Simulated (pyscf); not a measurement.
# Atom transfer: HO–W(F)(F)(F)(F)–F + H• → [HO–W(F)(F)(F)–F]• + HF

Gas phase, doublet surface, charge 0. Bonds broken: W2–F3. Bonds formed: F3–H9. Structures and frequencies: ωB97X-D3(BJ)/def2-SVP in PySCF.

Transition state (Å):

```xyz
9

O      0.7004    -0.1605     0.6031
W     -0.9992    -0.0794    -0.0553
F     -0.3543    -0.8197    -1.7166
F     -2.6378    -0.0358    -0.9125
F     -1.4381    -1.7786     0.5777
F     -0.6491     1.5561    -0.8870
F     -1.7342     0.6555     1.4746
H      1.6464    -0.2439     0.7466
H     -0.0028     0.2106    -2.6547
```

One imaginary mode, 2072i cm⁻¹; descent along it reached the two sides named, in the forms told below.

```
bond   change  reactant side (Å)  saddle  product side
-----  ------  -----------------  ------  ------------
W2–F3  breaks              1.851   1.930         2.321
F3–H9   forms                3.6   1.437         0.955
```

Electronic energies relative to the separated reactants (kcal/mol):

```csv
level,barrier,reaction energy,reverse barrier
ωB97X-D3(BJ)/def2-TZVP,18.8,-25.7,44.6
PBE/def2-TZVP,9.2,-16.5,25.7
r²SCAN/def2-TZVP,9.8,-15.5,25.2
B3LYP-D3(BJ)/def2-TZVP,10.1,-24.5,34.6
PBE0-D3(BJ)/def2-TZVP,13.2,-23.9,37.1
M06-2X/def2-TZVP,15.8,-32.1,47.9
ωB97M-D3(BJ)/def2-TZVP,17.1,-28.4,45.5
HF/def2-TZVP,34.1,-39.1,73.2
```

With ωB97M-D3(BJ)/def2-TZVP energies and thermal terms (ideal gas, 1 atm, RRHO with modes under 100 cm⁻¹ raised to 100, one conformer, R ln 2 for chiral ones without a mode under 150 cm⁻¹), in kcal/mol:

```json
[
 {"T (K)": "298", "ΔH‡": "17.1", "ΔG‡": "23.3", "ΔH": "-24.1", "ΔG": "-27.9"},
 {"T (K)": "600", "ΔH‡": "16.6", "ΔG‡": "29.9", "ΔH": "-25.3", "ΔG": "-31.2"},
 {"T (K)": "900", "ΔH‡": "16.3", "ΔG‡": "36.6", "ΔH": "-26.4", "ΔG": "-33.9"},
 {"T (K)": "1200", "ΔH‡": "16.0", "ΔG‡": "43.4", "ΔH": "-27.5", "ΔG": "-36.2"}
]
```

On the product side the descent ends in an adduct with a F–W contact, 4.7 kcal/mol under the separated species and 49.3 kcal/mol under the saddle at ωB97X-D3(BJ)/def2-TZVP. What is counted as broken (F–W) persists as a longer contact in the product adduct; parting that adduct is a step of its own. One saddle was located; it need not be the lowest between these sides. The angle at the transferred F is 112°: a bent saddle. Open-shell species with a d-block atom are single-reference here; other states, and whether the spin sits on metal or ligand, were not checked. Elements past Kr carry the def2 core potentials, without spin-orbit coupling.
